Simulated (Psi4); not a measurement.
# [AlH4]− (SMILES [H][Al-]([H])([H])[H]): B2PLYP/aug-pcseg-0 (density fitting, density fitting for correlation, sweep point 1)

Aim: the vertical ionisation energy of [AlH4]− at B2PLYP/aug-pcseg-0 (density fitting, density fitting for correlation, sweep point 1), from 2 runs. 

The calculation is run with Psi4 1.11.

## 1. The structure to begin with

[AlH4]− has 5 atoms, charge -1, and is taken as a singlet. SMILES: `[H][Al-]([H])([H])[H]`. The shape comes from GFN2-xTB, which is rough for such elements, and wasn't checked as a minimum.

Bond lengths: Al1–H2 1.627 Å, Al1–H3 1.628 Å, Al1–H4 1.628 Å, Al1–H5 1.628 Å. Angles: H2–Al1–H3 109.3°, H2–Al1–H4 109.4°, H2–Al1–H5 109.6°, H3–Al1–H4 109.3°, H3–Al1–H5 109.5°, H4–Al1–H5 109.6°.

## 2. A single-point energy at B2PLYP/aug-pcseg-0 (density fitting, density fitting for correlation, sweep point 1)

The input, calc.inp:

```
memory 1600 mb

molecule {
  -1 1
  Al    -0.001450    -0.001080    -0.000010
  H      0.012860    -0.019320     1.627070
  H      1.530040     0.013000    -0.552880
  H     -0.773910     1.334120    -0.520140
  H     -0.767540    -1.326720    -0.554050
  symmetry c1
}

set puream true
set scf_type df
set dft_radial_points 99
set dft_spherical_points 590
set num_frozen_docc 5

energy('b2plyp/aug-pcseg-0')
print_variables()
```

Run with:

```
$ psi4 -n 1 calc.inp calc.out
```

calc.out:

```text
[...]
  Running in c1 symmetry.
[...]
  Nuclear repulsion =   18.097726282604977
[...]
  Multiplicity = 1
[...]
  Nalpha       = 9
  Nbeta        = 9
[...]
    Number of basis functions: 29
[...]
   @DF-RKS iter   1:  -244.31731052967217   -5.36177e-01   7.22483e-03 ADIIS/DIIS
[...]
   @DF-RKS iter   6:  -244.35852238020874   -5.17520e-09   1.24197e-07 DIIS
[...]
    Orbital Energies [Eh]
    ---------------------
    Doubly Occupied:
       1A    -56.772163     2A     -4.144589     3A     -2.672419
       4A     -2.672419     5A     -2.672414     6A     -0.284541
       7A     -0.133318     8A     -0.133076     9A     -0.132833
[...]
  @DF-RKS Final Energy:  -244.35852238020874
   => Energetics <=
    Nuclear Repulsion Energy =             18.0977262826049774
    One-Electron Energy =                -378.7529235949749022
    Two-Electron Energy =                 125.9731904092349879
    DFT Exchange-Correlation Energy =      -9.6765154770738100
    Empirical Dispersion Energy =           0.0000000000000000
    VV10 Nonlocal Energy =                  0.0000000000000000
    Total Energy =                       -244.3585223802087683
[...]
 Multipole Moments:
 ------------------------------------------------------------------------------------
     Multipole            Electronic (a.u.)      Nuclear  (a.u.)        Total (a.u.)
 ------------------------------------------------------------------------------------
 L = 1.  Multiply by 2.5417464519 to convert [e a0] to [Debye]
 Dipole X            :         -0.0122079            0.0061317           -0.0060762
 Dipole Y            :         -0.0088888            0.0045670           -0.0043217
 Dipole Z            :          0.0003457            0.0000338            0.0003795
 Magnitude           :                                                    0.0074661
[...]
```

It took 3.3 s on 1 thread of Intel Xeon 6975P-C (Granite Rapids), shared host; peak memory 0.45 GiB.

## 3. Doublet neutral AlH4

The input, alh4.dat:

```
memory 1600 MB

molecule system {
  0 2
  Al    -0.001450    -0.001080    -0.000010
  H      0.012860    -0.019320     1.627070
  H      1.530040     0.013000    -0.552880
  H     -0.773910     1.334120    -0.520140
  H     -0.767540    -1.326720    -0.554050
  symmetry c1
}

set reference uks
set puream true
set scf_type df
set dft_radial_points 99
set dft_spherical_points 590
set num_frozen_docc 5
set maxiter 150

energy("b2plyp/aug-pcseg-0")
print_variables()
```

Run with:

```
$ psi4 -n 1 alh4.dat alh4.out
```

alh4.out:

```text
[...]
  Running in c1 symmetry.
[...]
  Nuclear repulsion =   18.097726282604977
[...]
  Multiplicity = 2
[...]
  Nalpha       = 9
  Nbeta        = 8
[...]
    Number of basis functions: 29
[...]
   @DF-UKS iter   1:  -244.15933029148729   -3.78197e-01   5.24591e-03 DIIS/ADIIS
[...]
   @DF-UKS iter  26:  -244.18525857647330   -3.34992e-08   4.22020e-07 DIIS
[...]
   @S^2 Observed:                7.633833057E-01
[...]
    Orbital Energies [Eh]
    ---------------------
    Alpha Occupied:
       1A    -57.031456     2A     -4.405019     3A     -2.937707
       4A     -2.930356     5A     -2.930247     6A     -0.594073
       7A     -0.451755     8A     -0.367635     9A     -0.354474
    Alpha Virtual:
      10A      0.011290    11A      0.029244    12A      0.029309
      13A      0.030957    14A      0.063184    15A      0.084489
      16A      0.085869    17A      0.096628    18A      0.118554
      19A      0.136405    20A      0.138274    21A      0.197256
      22A      0.343893    23A      0.657392    24A      0.679496
      25A      0.680661    26A      0.805194    27A      0.933591
[...]
  @DF-UKS Final Energy:  -244.18525857647330
   => Energetics <=
    Nuclear Repulsion Energy =             18.0977262826049774
    One-Electron Energy =                -374.3193077915964295
    Two-Electron Energy =                 121.5861427292585688
    DFT Exchange-Correlation Energy =      -9.5498197967404348
    Empirical Dispersion Energy =           0.0000000000000000
    VV10 Nonlocal Energy =                  0.0000000000000000
    Total Energy =                       -244.1852585764733021
[...]
 Multipole Moments:
 ------------------------------------------------------------------------------------
     Multipole            Electronic (a.u.)      Nuclear  (a.u.)        Total (a.u.)
 ------------------------------------------------------------------------------------
 L = 1.  Multiply by 2.5417464519 to convert [e a0] to [Debye]
 Dipole X            :          0.9618407            0.0061317            0.9679724
 Dipole Y            :          0.0817112            0.0045670            0.0862782
 Dipole Z            :         -0.2752273            0.0000338           -0.2751935
 Magnitude           :                                                    1.0100228
[...]
```

It took 9.9 s on 1 thread of Intel Xeon 6975P-C (Granite Rapids), shared host; peak memory 0.45 GiB.

## 4. Summary of results

At B2PLYP/aug-pcseg-0 (density fitting, density fitting for correlation, sweep point 1), 5 core orbitals frozen:

| quantity | value |
| --- | --- |
| singlet [AlH4]−: total energy | -244.37789 Eh |
| singlet [AlH4]−: HOMO energy (SCF part's orbitals) | -3.61 eV |
| singlet [AlH4]−: LUMO energy (SCF part's orbitals) | 3.54 eV |
| singlet [AlH4]−: HOMO–LUMO gap (to an unbound level, set by the basis) | 7.16 eV |
| doublet neutral AlH4: total energy | -244.20329 Eh |
| doublet neutral AlH4: HOMO energy (SCF part's orbitals) (highest over α and β) | -9.21 eV |
| doublet neutral AlH4: LUMO energy (SCF part's orbitals) (lowest over α and β) | -5.87 eV |
| doublet neutral AlH4: ⟨S²⟩ | 0.763 |
| vertical detachment energy (to the doublet neutral) | 4.751 eV |

The vertical ionisation energy comes to 4.75 eV (110 kcal/mol). −ε(HOMO) before ionisation, 3.61 eV, is 1.14 eV below this ionisation energy.
